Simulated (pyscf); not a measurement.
Four-centre exchange: H₂B–CH₃ (SMILES BC) + H₂ (SMILES [H][H]) → H₂B–CH₃ (SMILES BC) + H₂ (SMILES [H][H])

Gas phase, singlet surface, charge 0. Bonds broken: B2–H8, H6–H9. Bonds formed: B2–H6, H8–H9. Optimised with ωB97X-D3(BJ)/def2-SVP in PySCF.

Transition state (Å):

```xyz
9

C     -0.8972    -0.5708     0.4222
B      0.0896     0.4798    -0.2768
H     -0.5613    -1.6043     0.2410
H     -1.9364    -0.4947     0.0632
H     -0.9148    -0.4252     1.5142
H     -0.3552     1.6880    -0.1344
H      1.2722     0.6063    -0.0655
H      0.0425     0.3621    -1.5659
H     -0.3599     1.2927    -1.1546
```

One imaginary mode, 964i cm⁻¹; descent along it reached the two sides named.

```tsv
bond	change	reactant side (Å)	saddle	product side
B2–H8	breaks	1.218	1.295	1.549
H6–H9	breaks	0.799	1.094	1.837
B2–H6	forms	1.549	1.295	1.218
H8–H9	forms	1.837	1.094	0.799
```

Electronic energies relative to the separated reactants (kcal/mol):

```json
[
 {"level": "ωB97X-D3(BJ)/def2-TZVP", "barrier": "7.2", "reaction energy": "0.0", "reverse barrier": "7.2"},
 {"level": "PBE/def2-TZVP", "barrier": "-0.9", "reaction energy": "0.0", "reverse barrier": "-0.9"},
 {"level": "r²SCAN/def2-TZVP", "barrier": "2.0", "reaction energy": "0.0", "reverse barrier": "2.0"},
 {"level": "B3LYP-D3(BJ)/def2-TZVP", "barrier": "7.5", "reaction energy": "0.0", "reverse barrier": "7.5"},
 {"level": "PBE0-D3(BJ)/def2-TZVP", "barrier": "0.9", "reaction energy": "0.0", "reverse barrier": "0.9"},
 {"level": "M06-2X/def2-TZVP", "barrier": "8.8", "reaction energy": "0.0", "reverse barrier": "8.8"},
 {"level": "ωB97M-D3(BJ)/def2-TZVP", "barrier": "6.3", "reaction energy": "0.0", "reverse barrier": "6.3"},
 {"level": "HF/def2-TZVP", "barrier": "26.0", "reaction energy": "0.0", "reverse barrier": "26.0"}
]
```

With ωB97M-D3(BJ)/def2-TZVP energies and thermal terms (ideal gas, 1 atm, RRHO with modes under 100 cm⁻¹ raised to 100, one conformer, R ln 2 for chiral ones without a mode under 150 cm⁻¹), in kcal/mol:

```json
[
 {"T (K)": "298", "ΔH‡": "9.4", "ΔG‡": "18.4", "ΔH": "0.0", "ΔG": "0.0"},
 {"T (K)": "600", "ΔH‡": "8.0", "ΔG‡": "28.2", "ΔH": "0.0", "ΔG": "0.0"},
 {"T (K)": "900", "ΔH‡": "7.3", "ΔG‡": "38.5", "ΔH": "0.0", "ΔG": "0.0"},
 {"T (K)": "1200", "ΔH‡": "7.2", "ΔG‡": "48.9", "ΔH": "0.0", "ΔG": "0.0"}
]
```

At PBE this geometry lies under the reactants; that is no barrier but a single point on another level's saddle. Both sides are the same molecules and the saddle is symmetric between them, so a lower barrier doesn't mean a saddle nearer one side. A saddle under the separated molecules can still lie above the complex that they form first. At the saddle there is also a short B–H contact that neither side keeps. This is the saddle that the search found; another between the same sides may lie lower.
